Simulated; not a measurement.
C3H7NO can be A, `COCC=N`, or B, `NCCC=O`.

Gas-phase electronic energies from the program, PBE0-D4/def2-TZVP geometries. CCSD(T)/CBS adds triple-zeta CCSD(T) − MP2 to the extrapolated MP2 energy (def2 sets, frozen cores). Functionals use def2-TZVPP. B3LYP here is the variant with VWN-RPA as its local correlation; programs differ in this. Each species was taken in one conformer, which may not be the lowest.

A:

Z-matrix (Å, degrees):
```
C
O 1 1.406
H 1 1.099 2 111.2
H 1 1.090 2 107.2 3 -119.1
H 1 1.097 2 112.1 3 121.4
C 2 1.400 1 112.7 3 -60.3
C 6 1.506 2 112.8 1 -69.9
H 6 1.096 2 106.2 1 171.3
H 6 1.102 2 111.5 1 54.1
N 7 1.262 6 127.4 2 140.4
H 7 1.095 6 114.6 2 -40.8
H 10 1.023 7 110.6 6 -1.9
```

B:

Z-matrix (Å, degrees):
```
C
C 1 1.523
N 1 1.452 2 110.1
H 1 1.101 2 108.9 3 125.7
H 1 1.095 2 109.0 3 -118.3
C 2 1.497 1 111.7 3 171.2
H 2 1.093 1 111.6 3 -66.6
H 2 1.097 1 107.8 3 52.5
H 3 1.013 1 110.4 2 64.1
H 3 1.012 1 110.6 2 -177.8
O 6 1.200 2 125.2 1 123.1
H 6 1.114 2 114.6 1 -56.7
```

(1) Which is lower in electronic energy at CCSD(T)/CBS, and by how much? (Estimate.)

(2) Give E(B) − E(A) in kJ/mol with ωB97M-V, B3LYP-D4, B3LYP, B2PLYP, HF/def2-TZVPP, CCSD/def2-TZVPP, r2SCAN-D4. (Estimate.)

Largest T1 diagnostic: 0.012.

Results:

(1) The calculation gave: B, by 71.9 kJ/mol.

(2) The program gave: ωB97M-V -72.0, B3LYP-D4 -68.0, B3LYP -69.0, B2PLYP -71.8, HF/def2-TZVPP -71.4, CCSD/def2-TZVPP -70.6, r2SCAN-D4 -72.1. None reverses the order clearly.

Wall times of runs on species here (12 atoms): PBE0-D4/def2-TZVPP single point (2 runs), 1.9 to 2.4 s each; r2SCAN-D4/def2-TZVPP single point (2 runs), 3.4 to 4.4 s each; PBE0-D4/def2-TZVP relaxation (2 runs), 21 to 22 s each; CCSD(T)/def2-TZVPP single point (2 runs), 2.2 to 2.8 min each. They ran on 4 threads of Arm Neoverse V1 or Arm Neoverse V2. The hosts were shared, and the program was a development build.
